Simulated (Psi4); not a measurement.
CH₄O, charge -1, doublet, at the geometry of the source list (a state made from the parent by changing its charge; the spin is typed, not shown lowest) (a gas-phase anion, which may not be bound at this level); MP2/6-311G** (Psi4).

Input for Psi4:
```
memory 2 GB

molecule mol {
-1 2
C    -0.362900    0.007400    0.017200
O     0.906800   -0.437700   -0.394800
H    -0.496800   -0.095100    1.099400
H    -1.089800   -0.623700   -0.490200
H    -0.538300    1.050700   -0.266200
H     1.581000    0.098500    0.034600
}

set {
  basis 6-311g**
  reference uhf
  freeze_core true
  mp2_type conv
  scf_type pk
  puream true
  d_convergence 1e-8
}

energy('mp2')
print_variables()
```

The log (banner, timings and long lists left out):

```
   => Loading Basis Set <=

    Name: 6-311G**
    Role: ORBITAL
    Keyword: BASIS

         ---------------------------------------------------------
                                   SCF
               by Justin Turney, Rob Parrish, Andy Simmonett
                          and Daniel G. A. Smith
                              UHF Reference
         ---------------------------------------------------------

  ==> Geometry <==

    Molecular point group: c1
    Full point group: C1

    Geometry (in Angstrom), charge = -1, multiplicity = 2:

       Center              X                  Y                   Z               Mass
    ------------   -----------------  -----------------  -----------------  -----------------
         C           -0.662692923310     0.209684481197     0.196048409174    12.000000000000
         O            0.607007076690    -0.235415518803    -0.215951590826    15.994914619570
         H           -0.796592923310     0.107184481197     1.278248409174     1.007825032230
         H           -1.389592923310    -0.421415518803    -0.311351590826     1.007825032230
         H           -0.838092923310     1.252984481197    -0.087351590826     1.007825032230
         H            1.281207076690     0.300784481197     0.213448409174     1.007825032230

  Running in c1 symmetry.

  Rotational constants: A =      4.26970  B =      0.84085  C =      0.81076 [cm^-1]
  Rotational constants: A = 128002.30320  B =  25207.96025  C =  24306.10119 [MHz]
  Nuclear repulsion =   40.511135326034946

  Charge       = -1
  Multiplicity = 2
  Electrons    = 19
  Nalpha       = 10
  Nbeta        = 9

  ==> Algorithm <==

  SCF Algorithm Type is PK.
  DIIS enabled.
  MOM disabled.
  Fractional occupation disabled.
  Guess Type is SAD.
  Energy threshold   = 1.00e-08
  Density threshold  = 1.00e-08
  Integral threshold = 1.00e-12

  ==> Primary Basis <==

  Basis Set: 6-311G**
    Blend: 6-311G**
    Number of shells: 32
    Number of basis functions: 60
    Number of Cartesian functions: 62
    Spherical Harmonics?: true
    Max angular momentum: 2

  ==> Integral Setup <==

  Using in-core PK algorithm.
   Calculation information:
      Number of atoms:                   6
      Number of AO shells:              32
      Number of primitives:             58
      Number of atomic orbitals:        62
      Number of basis functions:        60

      Integral cutoff                 1.00e-12
      Number of threads:                 1

  Performing in-core PK
  Using 3350730 doubles for integral storage.
  We computed 139545 shell quartets total.
  Whereas there are 139656 unique shell quartets.

  ==> DiskJK: Disk-Based J/K Matrices <==

    J tasked:                  Yes
    K tasked:                  Yes
    wK tasked:                  No
    Schwarz Cutoff:          1E-12

  Minimum eigenvalue in the overlap matrix is 8.7621019228E-03.
  Reciprocal condition number of the overlap matrix is 1.5170836811E-03.
    Using symmetric orthogonalization.

  ==> Pre-Iterations <==

  SCF Guess: Superposition of Atomic Densities via on-the-fly atomic UHF (no occupation information).

   -------------------------
    Irrep   Nso     Nmo
   -------------------------
     A         60      60
   -------------------------
    Total      60      60
   -------------------------

  ==> Iterations <==

                        Total Energy        Delta E     RMS |[F,P]|

   @UHF iter SAD:  -114.43213245114018   -1.14432e+02   0.00000e+00
   @UHF iter   1:  -114.76541969916633   -3.33287e-01   8.59670e-03 DIIS/ADIIS
   @UHF iter   2:  -114.87385330386680   -1.08434e-01   5.80582e-03 DIIS/ADIIS
   @UHF iter   3:  -114.91977270103472   -4.59194e-02   9.00491e-04 DIIS/ADIIS
   @UHF iter   4:  -114.92538499667006   -5.61230e-03   4.25624e-04 DIIS/ADIIS
   @UHF iter   5:  -114.92682506454294   -1.44007e-03   2.20190e-04 DIIS/ADIIS
   @UHF iter   6:  -114.92740156328324   -5.76499e-04   8.27719e-05 DIIS
   @UHF iter   7:  -114.92749433088227   -9.27676e-05   2.99787e-05 DIIS
   @UHF iter   8:  -114.92750956086945   -1.52300e-05   1.71730e-05 DIIS
   @UHF iter   9:  -114.92751710517264   -7.54430e-06   1.23122e-05 DIIS
   @UHF iter  10:  -114.92752534539798   -8.24023e-06   8.36085e-06 DIIS
   @UHF iter  11:  -114.92753045144454   -5.10605e-06   4.46254e-06 DIIS
   @UHF iter  12:  -114.92753186453405   -1.41309e-06   2.10002e-06 DIIS
   @UHF iter  13:  -114.92753208102435   -2.16490e-07   7.22236e-07 DIIS
   @UHF iter  14:  -114.92753208496509   -3.94074e-09   2.55380e-07 DIIS
   @UHF iter  15:  -114.92753208546249   -4.97394e-10   1.04928e-07 DIIS
   @UHF iter  16:  -114.92753208559193   -1.29447e-10   5.05301e-08 DIIS
   @UHF iter  17:  -114.92753208562168   -2.97433e-11   2.03852e-08 DIIS
   @UHF iter  18:  -114.92753208562856   -6.87805e-12   7.54904e-09 DIIS
  Energy and wave function converged.

  ==> Post-Iterations <==

   @Spin Contamination Metric:   1.680258395E-03
   @S^2 Expected:                7.500000000E-01
   @S^2 Observed:                7.516802584E-01
   @S   Expected:                5.000000000E-01
   @S   Observed:                5.000000000E-01

    Orbital Energies [Eh]
    ---------------------

    Alpha Occupied:

[...]
      10A      0.138776

    Alpha Virtual:

[...]
    Beta Occupied:

[...]
    Beta Virtual:

[...]
    Final Occupation by Irrep:
              A
    DOCC [     9 ]
    SOCC [     1 ]
    NA   [    10 ]
    NB   [     9 ]

  @UHF Final Energy:  -114.92753208562856

   => Energetics <=

    Nuclear Repulsion Energy =             40.5111353260349460
    One-Electron Energy =                -241.4228589779202139
    Two-Electron Energy =                  85.9841915662567118
    Total Energy =                       -114.9275320856285560

  UHF NO Occupations:
  HONO-2 :    8  A 1.9998437
  HONO-1 :    9  A 1.9995689
  HONO-0 :   10  A 1.0000000
  LUNO+0 :   11  A 0.0004311
  LUNO+1 :   12  A 0.0001563
  LUNO+2 :   13  A 0.0001470
  LUNO+3 :   14  A 0.0000597

[...]
  DIE_IF_NOT_CONVERGED          => (empty)
[...]
  FREEZE_CORE                   => TRUE            !
  FREEZE_CORE_POLICY            => (empty)
  FROZEN_DOCC                   => (empty)
  FROZEN_UOCC                   => (empty)
  INTEGRAL_PACKAGE              => (empty)
  IP_POLES                      => (empty)
  LEVEL_SHIFT                   => (empty)
  LITERAL_CFOUR                 => (empty)
  LS_THC_BASIS_TOLERANCE        => (empty)
  LS_THC_DF                     => (empty)
  LS_THC_PRUNING_SCHEME         => (empty)
  LS_THC_RADIAL_POINTS          => (empty)
  LS_THC_SPHERICAL_POINTS       => (empty)
  LS_THC_S_EPSILON              => (empty)
  LS_THC_WEIGHTS_TOLERANCE      => (empty)
  MAT_NUM_COLUMN_PRINT          => (empty)
  MAX_MOGRAD_CONVERGENCE        => (empty)
  MAX_RADIAL_MOMENT             => (empty)
  MBIS_D_CONVERGENCE            => (empty)
  MBIS_MAXITER                  => (empty)
  MBIS_PRUNING_SCHEME           => (empty)
  MBIS_RADIAL_POINTS            => (empty)
  MBIS_SPHERICAL_POINTS         => (empty)
  MOGRAD_DAMPING                => (empty)
  MOLDEN_WITH_VIRTUAL           => (empty)
  MO_MAXITER                    => (empty)
  MO_READ                       => (empty)
  MO_STEP_MAX                   => (empty)
  MO_WRITE                      => (empty)
  MP2_OS_SCALE                  => (empty)
  MP2_SOS_SCALE                 => (empty)
  MP2_SOS_SCALE2                => (empty)
  MP2_SS_SCALE                  => (empty)
  MP2_TYPE                      => CONV            !
  MP_TYPE                       => (empty)
  NAT_ORBS                      => (empty)
  NUM_FROZEN_DOCC               => (empty)
  NUM_FROZEN_UOCC               => (empty)
  NUM_GPUS                      => (empty)
  OCC_ORBS_PRINT                => (empty)
  OEPROP                        => (empty)
  OPT_METHOD                    => (empty)
  ORBITAL_OPTIMIZER_PACKAGE     => (empty)
  ORB_OPT                       => FALSE           !
  ORB_RESP_SOLVER               => (empty)
  ORTH_TYPE                     => (empty)
  OS_SCALE                      => (empty)
  PARENT_SYMMETRY               => (empty)
  PCG_BETA_TYPE                 => (empty)
  PCG_CONVERGENCE               => (empty)
  PCG_MAXITER                   => (empty)
  PCM                           => (empty)
  PE                            => (empty)
  PRINT                         => (empty)
  PRINT_NOONS                   => (empty)
  PROPERTIES                    => (empty)
  PROPERTIES_ORIGIN             => (empty)
  PUREAM                        => TRUE            !
  QC_MODULE                     => (empty)
  RAS1                          => (empty)
  RAS2                          => (empty)
  RAS3                          => (empty)
  RAS4                          => (empty)
  RELATIVISTIC                  => (empty)
  RELAXED                       => (empty)
  REMP_A                        => (empty)
  RESTRICTED_DOCC               => (empty)
  RESTRICTED_UOCC               => (empty)
  RMS_MOGRAD_CONVERGENCE        => (empty)
  R_CONVERGENCE                 => (empty)
  SCF_TYPE                      => PK              !
  SCREENING                     => (empty)
  SCS_TYPE                      => (empty)
  SOCC                          => (empty)
  SOS_TYPE                      => (empty)
  SPIN_SCALE_TYPE               => NONE            !
  SS_SCALE                      => (empty)
  SYMMETRIZE                    => (empty)
  TPDM_ABCD_TYPE                => (empty)
  WFN                           => (empty)
  WFN_TYPE                      => OMP2            !
  WRITER_FILE_LABEL             => (empty)
  ZORA_BASIS_TOLERANCE          => (empty)
  ZORA_NR_DEBUG                 => (empty)
  ZORA_PRUNING_SCHEME           => (empty)
  ZORA_RADIAL_POINTS            => (empty)
  ZORA_SPHERICAL_POINTS         => (empty)

 ==============================================================================
 ==============================================================================
 ==============================================================================

                             MP2
                    Program Written by Ugur Bozkaya,
              Additional Contributions by J. P. Misiewicz

 ==============================================================================
 ==============================================================================
 ==============================================================================

	MO spaces per irreps...

	IRREP   FC   AOCC  BOCC  AVIR    BVIR  FV
	==========================================
	   A     2     8     7    50     51     0
	==========================================

	Computing MP2 energy using SCF MOs (Canonical MP2)...
	==============================================================================
	Nuclear Repulsion Energy (a.u.)    :    40.51113532603495
	SCF Energy (a.u.)                  :  -114.92753208562856
	REF Energy (a.u.)                  :  -114.92753208562856
	Alpha-Alpha Contribution (a.u.)    :    -0.05074547442680
	Alpha-Beta Contribution (a.u.)     :    -0.28372104538584
	Beta-Beta Contribution (a.u.)      :    -0.04262911351586
	Scaled_SS Correlation Energy (a.u.):    -0.03112486264755
	Scaled_OS Correlation Energy (a.u.):    -0.34046525446301
	SCS-MP2 Total Energy (a.u.)        :  -115.29912220273913
	SOS-MP2 Total Energy (a.u.)        :  -115.29636944463016
	SCSN-MP2 Total Energy (a.u.)       :  -115.09187136040765
	SCS-MP2-VDW Total Energy (a.u.)    :  -115.33738231769377
	SOS-PI-MP2 Total Energy (a.u.)     :  -115.32474154916873
	MP2 Correlation Energy (a.u.)      :    -0.37709563332851
	MP2 Total Energy (a.u.)            :  -115.30462771895706
	==============================================================================

  Variable Map:
  ----------------------------------------------------------------------------
[...]
  Array Variable Map:
  ----------------------------------------------------------------------------
[...]
[...]
```
